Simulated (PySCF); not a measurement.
Symmetry of computed structures. Computed with PBE0-D3(BJ)/def2-SVP geometry optimisation, gas phase in PySCF. The symmetry is that of the one conformer found, every atom within 0.08 Å of its image; none is proved a minimum here. The geometries of the anions come from a basis without diffuse functions.

Problem. Point group, rotor type and polarity of `[CH3:1][Si:2]([CH3:3])([Cl:4])[c:5]1[cH:6][cH:7][cH:8][cH:9][cH:10]1` with C1–Si2–C5–C6 -108° (Me2PhSiCl)?

Solution. C1; asymmetric top; symmetry number 1; this conformer is chiral (no improper operation); dipole 2.16 D; A, B, C = 1653, 622.5, 551.3 MHz.

Problem. What symmetry has `[BH2:1][CH:2]([BH2:3])[CH:4]1[CH2:5][CH2:6][CH2:7]1` with H–B1–C2–B3 59° and -120°, B1–C2–B3–H -59° and 121°, B1–C2–C4–C5 170°, C2–C4–C5–C6 -144°, C4–C5–C6–C7 20°, C5–C6–C7–C4 -20°, C2–C4–C7–C6 144°?

Solution. Cs; asymmetric top; symmetry number 1; 2 operations, which sort the 19 atoms into 13 sets; dipole 0.78 D, in the ac plane, which is the mirror.

Problem. `[O:1]=[C:2]1[O:3][CH2:4][CH2:5][O:6]1` with O1–C2–O3–C4 -172°, C2–O3–C4–C5 -19°, O3–C4–C5–O6 23°, C4–C5–O6–C2 -19° (ethylene carbonate): symmetry, top, dipole?

Solution. C2; asymmetric top; symmetry number 2; 2 operations, which sort the 10 atoms into 6 sets; this conformer is chiral (no improper operation); dipole 5.29 D, along a, the twofold axis; A, B, C = 8168, 3883, 2746 MHz.

Problem. `Clc1ncns1`: symmetry, top, dipole?

Solution. Cs; asymmetric top; symmetry number 1; 2 operations, which sort the 7 atoms into 7 sets; dipole 0.79 D, in the ab plane, which is the mirror; A, B, C = 5878, 1939, 1458 MHz.

Problem. Point group, rotor type and polarity of `[F:1][C:2]([F:3])([F:4])[Te:5][C:6]([F:7])([F:8])[F:9]`?

Solution. C2; asymmetric top; symmetry number 2; 2 operations, which sort the 9 atoms into 5 sets; dipole 1.51 D, along b, the twofold axis; A, B, C = 1425, 848.2, 651.1 MHz; heavy atoms equivalent by symmetry: F1/F8, C2/C6, F3/F9, F4/F7.

Problem. What symmetry has `[Cl:1][c:2]1[n:3][cH:4][s:5][n:6]1`?

Solution. Cs; near-prolate asymmetric top; symmetry number 1; 2 operations, which sort the 7 atoms into 7 sets; dipole 2.78 D, in the ab plane, which is the mirror; A, B, C = 7657, 1650, 1357 MHz; heavy atoms equivalent by symmetry: none.

Problem. Point group, rotor type and polarity of `[O]=[Mo-]([Cl])([Cl])([Cl])[Cl]` ([MoOCl4]-) [radical]?

Solution. C4v; oblate symmetric top; symmetry number 4; 8 operations, which sort the 6 atoms into 3 sets; dipole about the centre of mass 0.31 D, along the axis; A, B, C = 1139, 1132, 697.0 MHz.

Timing: 7 timed runs behind this (PBE0-D3(BJ)/def2-SVP geometry optimisation; inputs of 6 to 21 atoms) took 11 s to 3.6 min of wall time each (median 2.2 min), on one thread of Arm Neoverse V1 or Intel Xeon Platinum 8259CL (where recorded). Some hosts were shared, so the times are rough.
